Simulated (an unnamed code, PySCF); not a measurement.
Breaking the C1–C2 bond in C2H4O (SMILES CC=O) (multiplicity 1 held, fragments rigid). Energies count from the point at 1.500 Å.
Geometry at that point (charge 0, multiplicity 1):
```csv
atom,x (Å),y (Å),z (Å)
C,-1.1504,0.2077,-0.1133
C,0.3187,0.2754,0.1841
O,1.1109,-0.5935,-0.0708
H,-1.4303,1.0464,-0.7576
H,-1.7156,0.3246,0.8160
H,-1.4068,-0.7352,-0.5923
H,0.6557,1.2136,0.6755
```

U- levels take the lowest unrestricted solution at each point, which mixes spins at long bonds. Active spaces are followed from a long bond inwards. Levels need not reach the same state.

Frozen-core correlation. Rows in 3-21G, 6-31G* carry no dispersion term and start afresh at each structure (6-31G* with six Cartesian d functions). MP2/6-31G* freezes PySCF's default core.

Codes used: unnamed code; PySCF for 3-21G rows, 6-31G* rows.

Other levels give for the energy at R = 4.801 Å: U-PBE/cc-pVTZ 4.222; U-B3LYP/cc-pVTZ 4.080; U-wB97X-V/cc-pVTZ 4.343; FIC-MRCISD+Q on CASSCF(2,2)/cc-pVTZ 4.224 eV.

Common cheap choices:

```tsv
level	energy at R = 4.801 Å (eV)
R-HF/3-21G	8.950
R-HF/6-31G*	8.892
U-HF/6-31G*	3.386
R-B3LYP/6-31G*	5.994
R-MP2/6-31G*	4.139
```

Doubts at one or more of the structures used: a restricted determinant that unrestricted orbitals would lower (R-HF/3-21G, R-HF/6-31G*, R-B3LYP/6-31G*, R-MP2/6-31G*); a spin-contaminated determinant (U-HF/6-31G*, U-PBE/cc-pVTZ, U-B3LYP/cc-pVTZ, U-wB97X-V/cc-pVTZ).
